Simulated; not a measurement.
Input (B3LYP-D3(BJ)/def2-TZVP):

Input:
```yaml
crystal:
  periodic: [false, false, false]
  atoms:
    - {symbol: C, position_ang: [-0.05316392, -0.04635286, -0.58158914]}
    - {symbol: O, position_ang: [-0.06242287, 0.00239196, 0.58918395]}
    - {symbol: H, position_ang: [0.81836650, 0.25898153, -1.22393672]}
basis:
  gaussian:
    orbitals: def2-TZVP
hamiltonian:
  xc: b3lyp
  dispersion: d3bj
magnetization: {spin_polarized: true, initial_magnetization: 1}
phonons: {temperatures: {t_min: 298.15, t_max: 298.15, t_step: 100}}
```

Output:

```
Functional definition: B3LYP
integrals: 0.01 GiB planned
375 factors; their error is unknown
mean field: 0.15 GiB planned
mean field evaluation 1: about -3097.1161 eV, gradient 2.6e1 eV
mean field evaluation 2: about -3090.8455 eV, gradient 4.9e1 eV
mean field evaluation 4: about -3099.4771 eV, gradient 1.2e0 eV
mean field evaluation 8: about -3099.4887 eV, gradient 2.6e-2 eV
mean field evaluation 16: about -3099.4887 eV, gradient 4.4e-5 eV
mean field -3099.48870343 eV, -113.9041089421 hartree, gradient 4.4e-5 eV, S^2 0.753416; 0 other end points of the search recorded, 0 dependent functions left out
the calculation of the forces begins
reference -3099.48887534 eV, -113.9041152599 hartree; 8, 7 occupied and 60, 61 virtual orbitals, 375 factors
these checks for a lower state are left out or cut short: stability, starts, cluster_reference, orbital_swaps, neighbouring_geometries, increment
integrals: 0.01 GiB planned
375 factors; their error is unknown
mean field: 0.15 GiB planned
mean field -3099.48863822 eV, -113.9041065456 hartree, gradient 1.9e-6 eV, S^2 0.753399; 0 other end points of the search recorded, 0 dependent functions left out
the calculation of the forces begins
reference -3099.48881009 eV, -113.9041128620 hartree; 8, 7 occupied and 60, 61 virtual orbitals, 375 factors
these checks for a lower state are left out or cut short: stability, starts, cluster_reference, orbital_swaps, neighbouring_geometries, increment
integrals: 0.01 GiB planned
375 factors; their error is unknown
mean field: 0.15 GiB planned
mean field evaluation 32: about -3099.4886 eV, gradient 2.0e-6 eV
mean field -3099.48862807 eV, -113.9041061728 hartree, gradient 2.0e-6 eV, S^2 0.753433; 0 other end points of the search recorded, 0 dependent functions left out
the calculation of the forces begins
reference -3099.48880003 eV, -113.9041124920 hartree; 8, 7 occupied and 60, 61 virtual orbitals, 375 factors
these checks for a lower state are left out or cut short: stability, starts, cluster_reference, orbital_swaps, neighbouring_geometries, increment
integrals: 0.01 GiB planned
375 factors; their error is unknown
mean field: 0.15 GiB planned
mean field -3099.48854757 eV, -113.9041032144 hartree, gradient 2.2e-6 eV, S^2 0.753419; 0 other end points of the search recorded, 0 dependent functions left out
the calculation of the forces begins
reference -3099.48871953 eV, -113.9041095339 hartree; 8, 7 occupied and 60, 61 virtual orbitals, 375 factors
these checks for a lower state are left out or cut short: stability, starts, cluster_reference, orbital_swaps, neighbouring_geometries, increment
integrals: 0.01 GiB planned
375 factors; their error is unknown
mean field: 0.15 GiB planned
mean field -3099.48854820 eV, -113.9041032377 hartree, gradient 2.1e-6 eV, S^2 0.753414; 0 other end points of the search recorded, 0 dependent functions left out
the calculation of the forces begins
reference -3099.48872007 eV, -113.9041095536 hartree; 8, 7 occupied and 60, 61 virtual orbitals, 375 factors
these checks for a lower state are left out or cut short: stability, starts, cluster_reference, orbital_swaps, neighbouring_geometries, increment
integrals: 0.01 GiB planned
375 factors; their error is unknown
mean field: 0.15 GiB planned
mean field -3099.48869164 eV, -113.9041085090 hartree, gradient 2.0e-6 eV, S^2 0.753420; 0 other end points of the search recorded, 0 dependent functions left out
the calculation of the forces begins
reference -3099.48886358 eV, -113.9041148276 hartree; 8, 7 occupied and 60, 61 virtual orbitals, 375 factors
these checks for a lower state are left out or cut short: stability, starts, cluster_reference, orbital_swaps, neighbouring_geometries, increment
integrals: 0.01 GiB planned
375 factors; their error is unknown
mean field: 0.15 GiB planned
mean field evaluation 64: about -3099.4887 eV, gradient 1.9e-6 eV
mean field -3099.48869459 eV, -113.9041086175 hartree, gradient 1.9e-6 eV, S^2 0.753412; 0 other end points of the search recorded, 0 dependent functions left out
the calculation of the forces begins
reference -3099.48886649 eV, -113.9041149345 hartree; 8, 7 occupied and 60, 61 virtual orbitals, 375 factors
these checks for a lower state are left out or cut short: stability, starts, cluster_reference, orbital_swaps, neighbouring_geometries, increment
integrals: 0.01 GiB planned
375 factors; their error is unknown
mean field: 0.15 GiB planned
mean field -3099.48855354 eV, -113.9041034338 hartree, gradient 2.0e-6 eV, S^2 0.753411; 0 other end points of the search recorded, 0 dependent functions left out
the calculation of the forces begins
reference -3099.48872542 eV, -113.9041097502 hartree; 8, 7 occupied and 60, 61 virtual orbitals, 375 factors
these checks for a lower state are left out or cut short: stability, starts, cluster_reference, orbital_swaps, neighbouring_geometries, increment
integrals: 0.01 GiB planned
375 factors; their error is unknown
mean field: 0.15 GiB planned
mean field -3099.48855187 eV, -113.9041033725 hartree, gradient 2.0e-6 eV, S^2 0.753422; 0 other end points of the search recorded, 0 dependent functions left out
the calculation of the forces begins
reference -3099.48872383 eV, -113.9041096917 hartree; 8, 7 occupied and 60, 61 virtual orbitals, 375 factors
these checks for a lower state are left out or cut short: stability, starts, cluster_reference, orbital_swaps, neighbouring_geometries, increment
integrals: 0.01 GiB planned
375 factors; their error is unknown
mean field: 0.15 GiB planned
mean field -3099.48864791 eV, -113.9041069018 hartree, gradient 2.0e-6 eV, S^2 0.753430; 0 other end points of the search recorded, 0 dependent functions left out
the calculation of the forces begins
reference -3099.48881984 eV, -113.9041132202 hartree; 8, 7 occupied and 60, 61 virtual orbitals, 375 factors
these checks for a lower state are left out or cut short: stability, starts, cluster_reference, orbital_swaps, neighbouring_geometries, increment
integrals: 0.01 GiB planned
375 factors; their error is unknown
mean field: 0.15 GiB planned
mean field -3099.48865510 eV, -113.9041071659 hartree, gradient 1.9e-6 eV, S^2 0.753403; 0 other end points of the search recorded, 0 dependent functions left out
the calculation of the forces begins
reference -3099.48882699 eV, -113.9041134831 hartree; 8, 7 occupied and 60, 61 virtual orbitals, 375 factors
these checks for a lower state are left out or cut short: stability, starts, cluster_reference, orbital_swaps, neighbouring_geometries, increment
integrals: 0.01 GiB planned
375 factors; their error is unknown
mean field: 0.15 GiB planned
mean field evaluation 96: about -3099.4842 eV, gradient 1.7e-1 eV
mean field -3099.48868540 eV, -113.9041082797 hartree, gradient 1.4e-6 eV, S^2 0.753419; 0 other end points of the search recorded, 0 dependent functions left out
the calculation of the forces begins
reference -3099.48885731 eV, -113.9041145972 hartree; 8, 7 occupied and 60, 61 virtual orbitals, 375 factors
these checks for a lower state are left out or cut short: stability, starts, cluster_reference, orbital_swaps, neighbouring_geometries, increment
integrals: 0.01 GiB planned
375 factors; their error is unknown
mean field: 0.15 GiB planned
mean field -3099.48868655 eV, -113.9041083217 hartree, gradient 2.0e-6 eV, S^2 0.753413; 0 other end points of the search recorded, 0 dependent functions left out
the calculation of the forces begins
reference -3099.48885847 eV, -113.9041146399 hartree; 8, 7 occupied and 60, 61 virtual orbitals, 375 factors
Total energy: -3099.52153983 eV, -113.9053156577 hartree
Atom 0 at    -0.053164    -0.046353    -0.581589 Å, force     0.001592     0.000643     0.000726 eV/Å
Atom 1 at    -0.062423     0.002392     0.589184 Å, force    -0.000130    -0.000122    -0.001609 eV/Å
Atom 2 at     0.818366     0.258982    -1.223937 Å, force    -0.001462    -0.000521     0.000882 eV/Å
Dipole moment:     0.189786     0.060588    -0.272016 e Å
Vibrations: 1107.57 1934.63 2642.88 cm⁻¹, zero-point energy 0.352430 eV
```

It need not be the lowest isomer of its formula.
